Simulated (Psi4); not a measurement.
**A workflow on CH5Al (AlH2Me)**

Wanted: a structure relaxation (singlet CH5Al, M06-2X/aug-cc-pVDZ), then a single-point energy (doublet CH5Al+, UM06-2X/aug-cc-pVDZ), then a geometry optimisation (doublet CH5Al+, UM06-2X/aug-cc-pVDZ), then a single-point energy (singlet CH5Al, M06-2X/aug-cc-pVDZ) of CH5Al. 

The results are computed with Psi4 1.11.

**1. The structure to begin with**

The species is CH5Al (7 atoms), meant as a singlet with charge 0. As SMILES, `[H][Al]([H])[CH3]`. The shape comes from GFN2-xTB, which is rough for such elements, and wasn't checked as a minimum. The run starts from this shape.

Bond lengths: Al1–C4 1.985 Å, Al1–H2 1.551 Å, Al1–H3 1.551 Å, C4–H5 1.097 Å, C4–H6 1.098 Å, C4–H7 1.098 Å. Angles: Al1–C4–H5 113.2°, Al1–C4–H6 112.2°, Al1–C4–H7 112.2°, H2–Al1–C4 123.8°, H3–Al1–C4 123.7°, H5–C4–H6 106.1°, H5–C4–H7 105.9°, H6–C4–H7 106.7°, H2–Al1–H3 112.5°.

**2. A geometry optimisation at M06-2X/aug-cc-pVDZ (density fitting) (run 1)**

job.in

```
memory 1.6 GB

molecule geom {
  0 1
  Al     1.00578783     1.74984860    -0.00536682
  H      3.92989335     1.94779741     0.07458749
  H     -0.29683818     4.37586871    -0.06202081
  C     -0.86322689    -1.50146300    -0.00519675
  H     -1.09341443    -2.31272242    -1.89936373
  H     -2.77646121    -1.30445905     0.77257673
  H      0.09427844    -2.95485136     1.12476499
  units au
}

set {
  basis aug-cc-pVDZ
}

e_tot, wfn = optimize('m06-2x', return_wfn=True)
```

Run with:

```
$ psi4 -n 1 job.in job.out
```

job.out:

```text
Psi4 1.11 release

gradient() will perform analytic gradient computation.

   => Loading Basis Set <=

    Name: AUG-CC-PVDZ
    Role: ORBITAL
    Keyword: BASIS

         ---------------------------------------------------------
                                   SCF
                              RKS Reference
                        1 Threads,   1525 MiB Core
         ---------------------------------------------------------

  ==> Geometry <==

    Molecular point group: c1
    Full point group: C1

    Geometry (in Bohr), charge = 0, multiplicity = 1:

       Center              X                  Y                   Z               Mass
    ------------   -----------------  -----------------  -----------------  -----------------
         AL           0.627889779692     1.092299648941    -0.000902124065    26.981538530000
         H            3.551995299692     1.290248458941     0.079052185935     1.007825032230
         H           -0.674736230308     3.718319758941    -0.057556114065     1.007825032230
         C           -1.241124940308    -2.159011951059    -0.000732054065    12.000000000000
         H           -1.471312480308    -2.970271371059    -1.894899034065     1.007825032230
         H           -3.154359260308    -1.962008001059     0.777041425935     1.007825032230
         H           -0.283619610308    -3.612400311059     1.129229685935     1.007825032230

  Running in c1 symmetry.

  Rotational constants: A =      2.60789  B =      0.34959  C =      0.32671 [cm^-1]
  Rotational constants: A =  78182.68064  B =  10480.46035  C =   9794.58322 [MHz]
  Nuclear repulsion =   50.267355857641746

  Charge       = 0
  Multiplicity = 1
  Electrons    = 24
  Nalpha       = 12
  Nbeta        = 12

  ==> Algorithm <==

  SCF Algorithm Type is DF.
  DIIS enabled.
  MOM disabled.
  Fractional occupation disabled.
  Guess Type is SAD.
  Energy threshold   = 1.00e-08
  Density threshold  = 1.00e-08
  Integral threshold = 1.00e-12

  ==> Primary Basis <==

  Basis Set: AUG-CC-PVDZ
    Blend: AUG-CC-PVDZ
    Number of shells: 45
    Number of basis functions: 95
    Number of Cartesian functions: 99
    Spherical Harmonics?: true
    Max angular momentum: 2

  ==> DFT Potential <==

   => LibXC <=

    Version 7.1.2

   => Composite Functional: M06-2X <=

    Deriv               =              1
    GGA                 =           TRUE
    Meta                =           TRUE

    Exchange Hybrid     =           TRUE
    MP2 Hybrid          =          FALSE

   => Exchange Functionals <=

    1.0000   XC_HYB_MGGA_X_M06_2X

   => Exact (HF) Exchange <=

    0.5400               HF

   => Correlation Functionals <=

    1.0000   XC_MGGA_C_M06_2X

   => LibXC Density Thresholds  <==

    XC_MGGA_C_M06_2X:  1.00E-12
    XC_HYB_MGGA_X_M06_2X:  1.00E-15

   => Molecular Quadrature <=

    Radial Scheme          =       TREUTLER
    Pruning Scheme         =           NONE
    Nuclear Scheme         =       TREUTLER

    Blocking Scheme        =         OCTREE
    BS radius alpha        =              1
    Pruning alpha          =              1
    Radial Points          =             75
    Spherical Points       =            302
    Total Points           =         153855
    Total Blocks           =           1195
    Max Points             =            256
    Max Functions          =             95
    Weights Tolerance      =       1.00E-15

   => Loading Basis Set <=

    Name: (AUG-CC-PVDZ AUX)
    Role: JKFIT
    Keyword: DF_BASIS_SCF

  ==> Integral Setup <==

  DFHelper Memory: AOs need 0.028 GiB; user supplied 0.097 GiB.
  SCF_SUBTYPE=INCORE selected. In-core MEM_DF algorithm will be used.
  Using in-core AOs.

  ==> MemDFJK: Density-Fitted J/K Matrices <==

    J tasked:                   Yes
    K tasked:                   Yes
    wK tasked:                   No
    Memory [MiB]:                99
    Algorithm:                 Core
    Schwarz Cutoff:           1E-12
    Mask sparsity (%):       0.0000
    Fitting Condition:        1E-10

   => Auxiliary Basis Set <=

  Basis Set: (AUG-CC-PVDZ AUX)
    Blend: AUG-CC-PVDZ-JKFIT
    Number of shells: 128
    Number of basis functions: 374
    Number of Cartesian functions: 426
    Spherical Harmonics?: true
    Max angular momentum: 3

  Cached 100.0% of DFT collocation blocks in 1.021 [GiB].

  Minimum eigenvalue in the overlap matrix is 6.4487290086E-04.
  Reciprocal condition number of the overlap matrix is 6.7159134494E-05.
    Using symmetric orthogonalization.

  ==> Pre-Iterations <==

  SCF Guess: Superposition of Atomic Densities via on-the-fly atomic UHF (no occupation information).

   -------------------------
    Irrep   Nso     Nmo
   -------------------------
     A         95      95
   -------------------------
    Total      95      95
   -------------------------

  ==> Iterations <==

                           Total Energy        Delta E     RMS |[F,P]|

[... 4 lines left out ...]
   @DF-RKS iter   4:  -283.46925591091713   -1.03337e-03   3.76403e-05 DIIS
[... 4 lines left out ...]
   @DF-RKS iter   9:  -283.46927021213349   -1.27329e-11   8.03269e-09 DIIS
[... 36 lines left out ...]
    One-Electron Energy =                -490.9717657989071427
[... 4 lines left out ...]
    Total Energy =                       -283.4692702121334946
[... 144 lines left out ...]
	                                 ==> Convergence Check <==
[... 152 lines left out ...]
                           Total Energy        Delta E     RMS |[F,P]|
[... 5 lines left out ...]
   @DF-RKS iter   4:  -283.47068471667001   -2.32504e-07   3.04349e-06 DIIS
[... 4 lines left out ...]
  Energy and wave function converged.
[... 18 lines left out ...]
    Two-Electron Energy =                 169.6819469884780460
[... 18 lines left out ...]
 Dipole X            :          1.1252710           -1.2907330           -0.1654620
[... 100 lines left out ...]
	Measures of convergence in internal coordinates in au.
[... 121 lines left out ...]
   @DF-RKS iter   0:  -283.43979054509964   -2.83440e+02   1.51232e-03
[... 4 lines left out ...]
   @DF-RKS iter   5:  -283.46173218397945   -1.10555e-06   1.34013e-06 DIIS
[... 4 lines left out ...]
  Energy and wave function converged.
[... 18 lines left out ...]
    Two-Electron Energy =                 169.8949584451620751
[... 18 lines left out ...]
 Dipole X            :          1.1867649           -1.3129772           -0.1262123
[... 100 lines left out ...]
	Measures of convergence in internal coordinates in au.
[... 110 lines left out ...]
   @DF-RKS iter   0:  -283.47807954562455   -2.83478e+02   5.74889e-04
[... 4 lines left out ...]
   @DF-RKS iter   5:  -283.46717221317795   -5.24544e-08   3.53876e-07 DIIS
[... 10 lines left out ...]
    Final Occupation by Irrep:
[... 12 lines left out ...]
    DFT Exchange-Correlation Energy =     -12.3265834342927985
[... 18 lines left out ...]
 Dipole Y            :          1.9962776           -2.2618537           -0.2655760
[... 104 lines left out ...]
	   Step    Total Energy     Delta E     Max Force     RMS Force      Max Disp      RMS Disp
[... 100 lines left out ...]
   @DF-RKS iter   1:  -283.47071101737805    6.84236e-03   1.29657e-04 DIIS/ADIIS
[... 4 lines left out ...]
   @DF-RKS iter   6:  -283.47088169425888   -1.90770e-08   3.48242e-07 DIIS
[... 15 lines left out ...]
  @DF-RKS Final Energy:  -283.47088169636089
[... 7 lines left out ...]
    Empirical Dispersion Energy =           0.0000000000000000
[... 18 lines left out ...]
 Dipole Z            :         -0.0948897            0.0515503           -0.0433394
[... 105 lines left out ...]
	  Convergence Criteria     1.00e-06 *    3.00e-04 *             o    1.20e-03 *             o
[... 99 lines left out ...]
   @DF-RKS iter   2:  -283.47098632159947   -9.38743e-06   8.71866e-06 DIIS
[... 4 lines left out ...]
   @DF-RKS iter   7:  -283.47098728574917   -1.02489e-10   5.76636e-09 DIIS
[... 18 lines left out ...]
    One-Electron Energy =                -491.3073696230325140
[... 4 lines left out ...]
    Total Energy =                       -283.4709872857491746
[... 113 lines left out ...]
	                                 ==> Convergence Check <==
[... 104 lines left out ...]
                           Total Energy        Delta E     RMS |[F,P]|
[... 5 lines left out ...]
   @DF-RKS iter   4:  -283.47099239036680   -7.00760e-09   4.07845e-07 DIIS
[... 10 lines left out ...]
    Final Occupation by Irrep:
[... 12 lines left out ...]
    DFT Exchange-Correlation Energy =     -12.3291550768690623
[... 18 lines left out ...]
 Dipole Y            :          2.0760104           -2.3079271           -0.2319167
[... 104 lines left out ...]
	   Step    Total Energy     Delta E     Max Force     RMS Force      Max Disp      RMS Disp
[... 100 lines left out ...]
   @DF-RKS iter   1:  -283.47099299747299   -1.02927e-04   4.43419e-06 DIIS
[... 4 lines left out ...]
   @DF-RKS iter   6:  -283.47099317880173   -2.83649e-11   7.18240e-09 DIIS
[... 36 lines left out ...]
    One-Electron Energy =                -491.2771895512992160
[... 4 lines left out ...]
    Total Energy =                       -283.4709931788017343
[... 1 line left out ...]
Computation Completed

Properties will be evaluated at   0.000000,   0.000000,   0.000000 [a0]

Properties computed using the SCF density matrix

 Multipole Moments:

 ------------------------------------------------------------------------------------
     Multipole            Electronic (a.u.)      Nuclear  (a.u.)        Total (a.u.)
 ------------------------------------------------------------------------------------

 L = 1.  Multiply by 2.5417464519 to convert [e a0] to [Debye]
 Dipole X            :          1.1733358           -1.3060188           -0.1326829
 Dipole Y            :          2.0810481           -2.3119935           -0.2309454
 Dipole Z            :          0.0669535           -0.0614822            0.0054713
 Magnitude           :                                                    0.2664029

 ------------------------------------------------------------------------------------

	total time  =          8 seconds =       0.13 minutes

         ------------------------------------------------------------
                                   SCF GRAD
         ------------------------------------------------------------

  ==> Geometry <==

    Molecular point group: c1
    Full point group: C1

    Geometry (in Bohr), charge = 0, multiplicity = 1:

       Center              X                  Y                   Z               Mass
    ------------   -----------------  -----------------  -----------------  -----------------
         AL           0.621966944158     1.082170273740    -0.003507778931    26.981538530000
         H            3.618086667731     1.103921361785    -0.014266683546     1.007825032230
         H           -0.845681814548     3.693475017407    -0.060033949460     1.007825032230
         C           -1.229041710572    -2.131720144242     0.018587212476    12.000000000000
         H           -1.354797045857    -2.877951035739    -1.921480641836     1.007825032230
         H           -3.170662451960    -1.927720292584     0.719824435881     1.007825032230
         H           -0.264284155570    -3.581611281450     1.148552504664     1.007825032230

  Nuclear repulsion =   50.420536383806272

   => Molecular Quadrature <=

    Radial Scheme          =       TREUTLER
    Pruning Scheme         =           NONE
    Nuclear Scheme         =       TREUTLER

    Blocking Scheme        =         OCTREE
    BS radius alpha        =              1
    Pruning alpha          =              1
    Radial Points          =             75
    Spherical Points       =            302
    Total Points           =         153853
    Total Blocks           =           1191
    Max Points             =            256
    Max Functions          =             95
    Weights Tolerance      =       1.00E-15

  -Total Gradient:
     Atom            X                  Y                   Z
    ------   -----------------  -----------------  -----------------
       1        0.000093965340     0.000119367329     0.000032835555
       2       -0.000035304549    -0.000016843746    -0.000002481956
       3       -0.000032158294    -0.000045804017     0.000004356440
       4       -0.000055274377    -0.000150868797    -0.000055667650
       5       -0.000012501712     0.000007563284     0.000026036307
       6        0.000004958042     0.000049600409     0.000026344612
       7        0.000000041591     0.000020652378     0.000016079748

	total time  =          3 seconds =       0.05 minutes

    			-----------------------------------------

    			 OPTKING 3.0: for geometry optimizations

    			        with contributions from

    			-----------------------------------------

	                            ===> Fragment 1 <==

	 Z (Atomic Numbers)          Masses                          Geom
	      13.000000            26.981539          0.62196694  1.08217027 -0.00350778
	       1.000000             1.007825          3.61808667  1.10392136 -0.01426668
	       1.000000             1.007825         -0.84568181  3.69347502 -0.06003395
	       6.000000            12.000000         -1.22904171 -2.13172014  0.01858721
	       1.000000             1.007825         -1.35479705 -2.87795104 -1.92148064
	       1.000000             1.007825         -3.17066245 -1.92772029  0.71982444
	       1.000000             1.007825         -0.26428416 -3.58161128  1.14855250

	 - Coordinate -           - BOHR/RAD -       - ANG/DEG -
	 R(1,2)           =         2.996218           1.585530
	 R(1,3)           =         2.996014           1.585422
	 R(1,4)           =         3.708883           1.962656
[... 17 lines of this table left out ...]
	 D(3,1,4,7)       =        -2.534968        -145.242952

	        --- Internal Coordinate Step in ANG or DEG, aJ/ANG or AJ/DEG ---
	-------------------------------------------------------------------------------
	           Coordinate      Previous         Force          Change          New
	           ----------      --------        ------          ------        ------
	               R(1,2)       1.58553        0.00025        0.00010       1.58563
	               R(1,3)       1.58542        0.00020        0.00007       1.58549
	               R(1,4)       1.96266       -0.00063       -0.00031       1.96235
[... 17 lines of this table left out ...]
	           D(3,1,4,7)    -145.24295       -0.00000        0.07861    -145.16435
	-------------------------------------------------------------------------------

	                                 ==> Convergence Check <==

	Measures of convergence in internal coordinates in au.

	Criteria marked as inactive (o), active & met (*), and active & unmet ( ).

	----------------------------------------------------------------------------------------------
	   Step    Total Energy     Delta E     Max Force     RMS Force      Max Disp      RMS Disp
	----------------------------------------------------------------------------------------------
	  Convergence Criteria     1.00e-06 *    3.00e-04 *             o    1.20e-03 *             o
	----------------------------------------------------------------------------------------------
	     8    -283.47099318   -7.87e-07 *    7.93e-05 *    3.62e-05 o    2.10e-03      1.06e-03 o  ~
	----------------------------------------------------------------------------------------------

Next Geometry in Ang
	Fragment 1 (Ang)

	   Al   0.3287907289   0.5727082372  -0.0019009239
	    H   1.9143696442   0.5839567784  -0.0088044690
	    H  -0.4469558979   1.9551593862  -0.0307755830
	    C  -0.6504485812  -1.1278049746   0.0100954494
	    H  -0.7157368216  -1.5231799018  -1.0165076611
	    H  -1.6784597017  -1.0208758682   0.3799716426
	    H  -0.1403392215  -1.8950475121   0.6084817673

    Final optimized geometry and variables:
    Molecular point group: c1
    Full point group: C1

    Geometry (in Bohr), charge = 0, multiplicity = 1:

    AL           0.621966944158     1.082170273740    -0.003507778931
    H            3.618086667731     1.103921361785    -0.014266683546
    H           -0.845681814548     3.693475017407    -0.060033949460
    C           -1.229041710572    -2.131720144242     0.018587212476
    H           -1.354797045857    -2.877951035739    -1.921480641836
    H           -3.170662451960    -1.927720292584     0.719824435881
    H           -0.264284155570    -3.581611281450     1.148552504664

    Psi4 run time: 0:01:39.50

[set-up sections that repeat, and orbital energies of the middle runs, are left out above]
```

On the terminal:

```text
Optimizer: Optimization complete!
```

It took 1.7 min on 1 thread of AMD EPYC 7B13 (Zen 3), shared host; peak memory 1.3 GiB.

Step by step:

```tsv
step	energy from the first frame kept (eV)	largest force (eV/Å)
0	0.0000	0.5662
1	-0.0385	0.2557
2	0.2051	1.8214
3	0.0571	1.1028
4	-0.0439	0.1972
5	-0.0467	0.0459
6	-0.0469	0.0204
7	-0.0469	0.0087
```

After the run. Bond lengths: Al1–C4 1.963 Å, Al1–H2 1.586 Å, Al1–H3 1.585 Å, C4–H5 1.102 Å, C4–H6 1.098 Å, C4–H7 1.099 Å. Angles: Al1–C4–H5 109.6°, Al1–C4–H6 112.6°, Al1–C4–H7 112.1°, H2–Al1–C4 120.4°, H3–Al1–C4 120.7°, H5–C4–H6 107.1°, H5–C4–H7 106.6°, H6–C4–H7 108.6°, H2–Al1–H3 118.9°.

**3. The doublet cation: the energy at UM06-2X/aug-cc-pVDZ (density fitting) (run 2)**

ch5al.in

```
memory 1600 MB

molecule {
  1 2
  Al
  H 1 r2
  H 1 r3 2 a3
  C 1 r4 3 a4 2 d4
  H 4 r5 1 a5 3 d5
  H 4 r6 5 a6 1 d6
  H 4 r7 6 a7 5 d7

  r2 = 1.58553
  r3 = 1.585423
  a3 = 118.91139
  r4 = 1.962657
  a4 = 120.72385
  d4 = -178.92234
  r5 = 1.101977
  a5 = 109.57913
  d5 = 96.66215
  r6 = 1.097738
  a6 = 107.07638
  d6 = 122.38015
  r7 = 1.09857
  a7 = 108.6421
  d7 = -114.71809
}

set {
  basis     aug-cc-pVDZ
  reference uks
}

result = energy('m06-2x')
print_variables()
```

Run with:

```
$ psi4 -i ch5al.in -o ch5al.out -n 1
```

ch5al.out, cut to the lines that bear on the results:

```text
[...]
  Running in c1 symmetry.
[...]
  Nuclear repulsion =   50.420531407580910
[...]
  Multiplicity = 2
[...]
  Nalpha       = 12
  Nbeta        = 11
[...]
    Number of basis functions: 95
[...]
   @DF-UKS iter   1:  -282.83494559919251   -7.17716e-02   6.92848e-03 ADIIS/DIIS
[...]
   @DF-UKS iter  11:  -283.07283561819753    6.29455e-07   8.27596e-07 DIIS
[...]
   @S^2 Observed:                7.736502899E-01
[...]
  @DF-UKS Final Energy:  -283.07283561819753
   => Energetics <=
    Nuclear Repulsion Energy =             50.4205314075809099
    One-Electron Energy =                -485.2109478770664737
    Two-Electron Energy =                 163.8951666987280191
    DFT Exchange-Correlation Energy =     -12.1775858474400049
    Empirical Dispersion Energy =           0.0000000000000000
    VV10 Nonlocal Energy =                  0.0000000000000000
    Total Energy =                       -283.0728356181975300
[...]
```

Wall time 27 s (1 thread of AMD EPYC 7B13 (Zen 3), shared host); peak memory 1.3 GiB.

(Continued in part 2 of 3.)
